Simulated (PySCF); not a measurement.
# C4H10O2 (1,1-dimethoxyethane): levels of theory compared

Aim: a comparison of 6 runs (HF/STO-3G, HF/3-21G, HF/def2-SVP, BLYP/3-21G, B3LYP/6-31G*, PBE0/def2-SVP) of C4H10O2 (1,1-dimethoxyethane). 

The calculation is run with PySCF 2.14.0.

### 1 The structure to begin with

C4H10O2 has 16 atoms, charge 0, and is taken as a singlet. SMILES: `COC(C)OC`. Geometry: relaxed at PBE0-D4/def2-TZVP. This is one conformer, not always the lowest.

Bond lengths: C1–O2 1.408 Å, O2–C3 1.383 Å, C3–C4 1.508 Å, C3–O5 1.411 Å, O5–C6 1.400 Å, C1–H7 1.090 Å, C1–H8 1.099 Å, C1–H9 1.093 Å, C3–H10 1.108 Å, C4–H11 1.091 Å, C4–H12 1.091 Å, C4–H13 1.091 Å, C6–H14 1.099 Å, C6–H15 1.090 Å, C6–H16 1.098 Å. Some angles: C1–O2–C3 113.8°, O2–C3–C4 107.8°, O2–C3–O5 108.5°, C4–C3–O5 111.9°, C3–O5–C6 114.2°, O2–C1–H7 107.0°, O2–C1–H8 111.0°, O2–C1–H9 111.6°, O2–C3–H10 109.8°, C4–C3–H10 110.9°.

### 2 Energy and forces at HF/STO-3G (run 1)

job.py

```python
# COC(C)OC
import pyscf.grad
from pyscf import gto, scf

molecule = gto.M(
    atom=[
    ('C', (-1.249920, -1.373920, 1.288030)),
    ('O', (-0.381610, -1.467760, 0.183790)),
    ('C', (0.307300, -0.299690, -0.085650)),
    ('C', (1.308980, -0.594470, -1.174330)),
    ('O', (-0.621540, 0.686550, -0.478240)),
    ('C', (-0.179780, 2.000770, -0.281090)),
    ('H', (-1.668520, -2.366950, 1.448710)),
    ('H', (-0.705240, -1.065850, 2.191130)),
    ('H', (-2.059890, -0.663450, 1.102740)),
    ('H', (0.814040, 0.058570, 0.832630)),
    ('H', (2.020630, -1.349850, -0.838550)),
    ('H', (0.781300, -0.966270, -2.053810)),
    ('H', (1.860630, 0.307190, -1.445310)),
    ('H', (0.117410, 2.174220, 0.762760)),
    ('H', (-1.011890, 2.661740, -0.524010)),
    ('H', (0.668120, 2.259170, -0.928800)),
],
    max_memory=1860,
    verbose=4,
    basis='sto-3g',
)

calc0 = scf.RHF(molecule)
calc0.conv_tol = 1e-10
calc0.kernel()
if not calc0.converged:
    calc0 = calc0.newton().run(calc0.mo_coeff, calc0.mo_occ)

e_final = calc0.e_tot
print('E = %.10f Eh' % e_final)
grad = calc0.Gradients().kernel()
calc0.analyze()
```

Run with:

```bash
$ OMP_NUM_THREADS=1 python job.py
```

Output:

```text
PySCF version 2.14.0

[... 82 lines left out ...]
Total Energy =                        -303.129983736536019
[... 4 lines left out ...]
DFT Exchange-Correlation Energy =      -41.055639282309585
[... 6 lines left out ...]
MO #5   energy= -11.0885583909995  occ= 2
[... 4 lines left out ...]
MO #10  energy= -0.88966817914627  occ= 2
[... 4 lines left out ...]
MO #15  energy= -0.607614917822694 occ= 2
[... 4 lines left out ...]
MO #20  energy= -0.497510553399481 occ= 2
[... 4 lines left out ...]
MO #25  energy= -0.329827432599863 occ= 2
[... 4 lines left out ...]
MO #30  energy= 0.673513707375421  occ= 0
[... 4 lines left out ...]
MO #35  energy= 0.715238404554238  occ= 0
[... 4 lines left out ...]
MO #40  energy= 0.845452240596386  occ= 0
[... 20 lines left out ...]
pop of  3 C 2py           1.04423
pop of  3 C 2pz           1.02989
pop of  4 O 1s            1.99990
pop of  4 O 2s            1.68722
pop of  4 O 2px           1.55540
pop of  4 O 2py           1.08911
pop of  4 O 2pz           1.87430
pop of  5 C 1s            1.99981
pop of  5 C 2s            1.02866
pop of  5 C 2px           1.04103
pop of  5 C 2py           0.88912
pop of  5 C 2pz           1.04402
pop of  6 H 1s            0.95810
pop of  7 H 1s            0.97581
pop of  8 H 1s            0.96335
pop of  9 H 1s            0.99645
pop of  10 H 1s           0.95613
pop of  11 H 1s           0.95221
pop of  12 H 1s           0.96212
pop of  13 H 1s           0.97571
pop of  14 H 1s           0.95764
pop of  15 H 1s           0.97463
 ** Mulliken atomic charges  **
charge of    0C =     -0.00166
charge of    1O =     -0.19145
charge of    2C =      0.19268
charge of    3C =     -0.11883
charge of    4O =     -0.20594
charge of    5C =     -0.00265
charge of    6H =      0.04190
charge of    7H =      0.02419
charge of    8H =      0.03665
charge of    9H =      0.00355
charge of   10H =      0.04387
charge of   11H =      0.04779
charge of   12H =      0.03788
charge of   13H =      0.02429
charge of   14H =      0.04236
charge of   15H =      0.02537
Dipole moment(X, Y, Z, Debye):  0.95008,  1.21525,  1.05720
```

Run time: 7.5 s. Hardware: 1 thread of Intel Xeon at 2.70GHz, shared host; peak memory 0.12 GiB.

### 3 Energy and gradient at HF/3-21G (run 2)

input.py

```python
# COC(C)OC
import pyscf.grad
from pyscf import gto

mol = gto.Mole()
mol.atom = '''
C   -1.249920  -1.373920   1.288030
O   -0.381610  -1.467760   0.183790
C    0.307300  -0.299690  -0.085650
C    1.308980  -0.594470  -1.174330
O   -0.621540   0.686550  -0.478240
C   -0.179780   2.000770  -0.281090
H   -1.668520  -2.366950   1.448710
H   -0.705240  -1.065850   2.191130
H   -2.059890  -0.663450   1.102740
H    0.814040   0.058570   0.832630
H    2.020630  -1.349850  -0.838550
H    0.781300  -0.966270  -2.053810
H    1.860630   0.307190  -1.445310
H    0.117410   2.174220   0.762760
H   -1.011890   2.661740  -0.524010
H    0.668120   2.259170  -0.928800
'''
mol.spin = 0
mol.charge = 0
mol.max_memory = 1860
mol.basis = '3-21g'
mol.verbose = 4
mol.build()

hf = mol.RHF()
hf.conv_tol = 1e-10
hf.kernel()
if not hf.converged:
    hf = hf.newton().run(hf.mo_coeff, hf.mo_occ)

etot = hf.e_tot
print(f'total energy: {etot:.8f} hartree')
grad = hf.Gradients().kernel()
hf.analyze()
```

Run with:

```bash
$ OMP_NUM_THREADS=1 python input.py
```

Output:

```text
PySCF version 2.14.0

[... 86 lines left out ...]
One-electron Energy =                 -951.388567174262562
[... 8 lines left out ...]
MO #4   energy= -11.2210983589817  occ= 2
[... 6 lines left out ...]
MO #11  energy= -0.916895466224641 occ= 2
[... 6 lines left out ...]
MO #18  energy= -0.582142373804357 occ= 2
[... 6 lines left out ...]
MO #25  energy= -0.411151277528155 occ= 2
[... 6 lines left out ...]
MO #32  energy= 0.346925585043659  occ= 0
[... 6 lines left out ...]
MO #39  energy= 0.49580874414952   occ= 0
[... 6 lines left out ...]
MO #46  energy= 0.983386203756789  occ= 0
[... 6 lines left out ...]
MO #53  energy= 1.25318605454711   occ= 0
[... 6 lines left out ...]
MO #60  energy= 1.40514907391368   occ= 0
[... 6 lines left out ...]
MO #67  energy= 2.04738020100858   occ= 0
[... 6 lines left out ...]
MO #74  energy= 3.71478211491149   occ= 0
[... 54 lines left out ...]
pop of  5 C 3py           0.00531
pop of  5 C 3pz           0.00415
pop of  6 H 1s            0.88834
pop of  6 H 2s            0.01082
pop of  7 H 1s            0.92148
pop of  7 H 2s            0.00905
pop of  8 H 1s            0.89328
pop of  8 H 2s            0.01183
pop of  9 H 1s            0.93981
pop of  9 H 2s            0.00977
pop of  10 H 1s           0.89143
pop of  10 H 2s           0.00976
pop of  11 H 1s           0.87994
pop of  11 H 2s           0.01099
pop of  12 H 1s           0.90556
pop of  12 H 2s           0.00837
pop of  13 H 1s           0.91854
pop of  13 H 2s           0.00920
pop of  14 H 1s           0.88424
pop of  14 H 2s           0.01105
pop of  15 H 1s           0.91519
pop of  15 H 2s           0.00936
 ** Mulliken atomic charges  **
charge of    0C =     -0.03144
charge of    1O =     -0.44151
charge of    2C =      0.37726
charge of    3C =     -0.27374
charge of    4O =     -0.46192
charge of    5C =     -0.03064
charge of    6H =      0.10084
charge of    7H =      0.06947
charge of    8H =      0.09489
charge of    9H =      0.05042
charge of   10H =      0.09881
charge of   11H =      0.10907
charge of   12H =      0.08607
charge of   13H =      0.07226
charge of   14H =      0.10472
charge of   15H =      0.07545
Dipole moment(X, Y, Z, Debye):  1.09163,  1.80047,  1.49943
```

Run time: 9 s. Hardware: 1 thread of Intel Xeon at 2.70GHz, shared host; peak memory 0.15 GiB.

Runs 3 to 5 aren't shown in full; the table further down has their settings and results.

### 4 Energy and forces at PBE0/def2-SVP (run 6)

run.py

```python
from pyscf import gto, dft

system = gto.Mole()
system.atom = '''
C       -1.249920      -1.373920       1.288030
O       -0.381610      -1.467760       0.183790
C        0.307300      -0.299690      -0.085650
C        1.308980      -0.594470      -1.174330
O       -0.621540       0.686550      -0.478240
C       -0.179780       2.000770      -0.281090
H       -1.668520      -2.366950       1.448710
H       -0.705240      -1.065850       2.191130
H       -2.059890      -0.663450       1.102740
H        0.814040       0.058570       0.832630
H        2.020630      -1.349850      -0.838550
H        0.781300      -0.966270      -2.053810
H        1.860630       0.307190      -1.445310
H        0.117410       2.174220       0.762760
H       -1.011890       2.661740      -0.524010
H        0.668120       2.259170      -0.928800
'''
system.basis = 'def2-svp'
system.verbose = 4
system.spin = 0
system.max_memory = 1860
system.build()

mf = dft.RKS(system, xc='pbe0')
mf.grids.level = 5
mf.conv_tol = 1e-10
mf.kernel()
if not mf.converged:
    mf = mf.newton().run(mf.mo_coeff, mf.mo_occ)

energy = mf.e_tot
print('E = %.10f Eh' % energy)
grad = mf.nuc_grad_method().kernel()
dip = mf.dip_moment()
pop, q = mf.mulliken_pop()
```

Run with:

```bash
$ OMP_NUM_THREADS=1 python run.py
```

Output:

```text
PySCF version 2.14.0

[... 85 lines left out ...]
converged SCF energy = -308.28548058836
[... 13 lines left out ...]
Dipole moment(X, Y, Z, Debye):  0.81423,  1.34178,  1.11130
[... 112 lines left out ...]
pop of  11 H 2px          0.00714
pop of  11 H 2py          0.00623
pop of  11 H 2pz          0.01091
pop of  12 H 1s           0.74471
pop of  12 H 2s           0.20134
pop of  12 H 2px          0.00748
pop of  12 H 2py          0.01165
pop of  12 H 2pz          0.00545
pop of  13 H 1s           0.75116
pop of  13 H 2s           0.20419
pop of  13 H 2px          0.00589
pop of  13 H 2py          0.00307
pop of  13 H 2pz          0.01419
pop of  14 H 1s           0.74737
pop of  14 H 2s           0.17914
pop of  14 H 2px          0.01079
pop of  14 H 2py          0.00615
pop of  14 H 2pz          0.00578
pop of  15 H 1s           0.75223
pop of  15 H 2s           0.19994
pop of  15 H 2px          0.01100
pop of  15 H 2py          0.00349
pop of  15 H 2pz          0.00871
 ** Mulliken atomic charges  **
charge of    0C =      0.13708
charge of    1O =     -0.38637
charge of    2C =      0.23194
charge of    3C =     -0.02065
charge of    4O =     -0.40572
charge of    5C =      0.12648
charge of    6H =      0.04686
charge of    7H =      0.01250
charge of    8H =      0.04038
charge of    9H =     -0.01012
charge of   10H =      0.04584
charge of   11H =      0.05550
charge of   12H =      0.02938
charge of   13H =      0.02149
charge of   14H =      0.05077
charge of   15H =      0.02462
```

Wall time 2 min (1 thread of Intel Xeon at 2.70GHz, shared host); peak memory 1.5 GiB.

### 5 All runs side by side

| run | level | integration grid | energy (Eh) | dipole moment (D) | HOMO energy (eV) | LUMO energy (eV) | wall time |
| --- | --- | --- | --- | --- | --- | --- | --- |
| 1 | HF/STO-3G | – | -303.129984 | 1.87 | -8.98 | 14.74 | 7.5 s |
| 2 | HF/3-21G | – | -305.291993 | 2.58 | -11.19 | 6.85 | 9 s |
| 3 | HF/def2-SVP | – | -306.765018 | 2.31 | -11.53 | 4.75 | 33 s |
| 4 | BLYP/3-21G | 5 | -307.033392 | 1.82 | -5.12 | 2.19 | 61 s |
| 5 | B3LYP/6-31G* (spherical functions) | 5 | -308.863817 | 1.80 | -6.94 | 2.37 | 1.7 min |
| 6 | PBE0/def2-SVP | 5 | -308.285481 | 1.92 | -7.37 | 1.81 | 2 min |

### 6 Outcome

| quantity | value |
| --- | --- |
| run 6: total energy | -308.28548 Eh |
| run 6: dipole moment | 1.92 D |
| run 6: HOMO energy | -7.37 eV |
| run 6: LUMO energy | 1.81 eV |
| run 6: HOMO–LUMO gap | 9.18 eV |
| run 6: largest force on an atom | 0.560 eV/Å |

What this shows: The dipole moment (its size) runs from 1.80 D (B3LYP/6-31G*) to 2.58 D (HF/3-21G). The two ends differ in method and basis. The HOMO–LUMO gap runs from 7.31 eV (BLYP/3-21G) to 23.72 eV (HF/STO-3G). Totals of different functionals can't be ranked against each other. In run 1 the basis is minimal, so the values are rough. All runs together took 5.6 min, the longest 2 min.
